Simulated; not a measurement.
One change: `N=C(Cl)C=S` becomes `N=CCl`.

PBE0-D4/def2-TZVP geometries, multiplicity 1. Each molecule was computed in one conformer, which needn't be the lowest.

```csv
property,`N=C(Cl)C=S`
HOMO–LUMO gap (B3LYP/def2-TZVPP) / eV,3.41
zero-point energy (PBE0-D4/def2-TZVP) / kJ/mol,102.6
LUMO energy (ωB97M-V/def2-TZVPP) / eV,-1.57
size of the dipole moment (B3LYP/def2-TZVPP) / D,1.66
size of the dipole moment (PBE/def2-TZVPP) / D,1.56
LUMO energy (PBE0/def2-TZVPP) / eV,-3.75
```

(1) What does the change do to each property? (Estimate.)

Results:

(1) The program gave:
```json
{"property": "HOMO–LUMO gap (B3LYP/def2-TZVPP) / eV", "`N=CCl`": "7.32", "shift": "3.91"}
{"property": "zero-point energy (PBE0-D4/def2-TZVP) / kJ/mol", "`N=CCl`": "83.2", "shift": "-19.4"}
{"property": "LUMO energy (ωB97M-V/def2-TZVPP) / eV", "`N=CCl`": "1.57", "shift": "3.14"}
{"property": "size of the dipole moment (B3LYP/def2-TZVPP) / D", "`N=CCl`": "2.50", "shift": "0.84"}
{"property": "size of the dipole moment (PBE/def2-TZVPP) / D", "`N=CCl`": "2.38", "shift": "0.82"}
{"property": "LUMO energy (PBE0/def2-TZVPP) / eV", "`N=CCl`": "-0.74", "shift": "3.01"}
```

With PBE0 the HOMO falls by 1.00 eV and the LUMO rises by 3.01 eV, so the gap widens by about 4.01 eV. PBE moves the HOMO by -0.71 eV and ωB97M-V by -1.16 eV. The zero-point energy changes by -19.4 kJ/mol with -6 modes. Dipoles are sizes alone; their direction can turn.

B3LYP here is the variant with VWN-RPA as its local correlation; programs differ in this.

Positive LUMOs are unbound, so they and the gaps depend on the basis.

Wall-clock times of runs on species here (5 to 7 atoms): PBE0-D4/def2-TZVPP single point (2 runs), 1.2 to 3.9 s each; B97M-V/def2-TZVPP single point (2 runs), 4.2 to 11 s each; wB97M-V/def2-TZVPP single point (2 runs), 4.7 to 14 s each; PBE0-D4/def2-TZVP relaxation (2 runs), 9.5 to 37 s each; PBE0-D4/def2-TZVP vibrational analysis (2 runs), 28 s to 2.5 min each. They ran on 2 threads of Arm Neoverse V1. The hosts were shared, so the times are rough. The program was a development build.
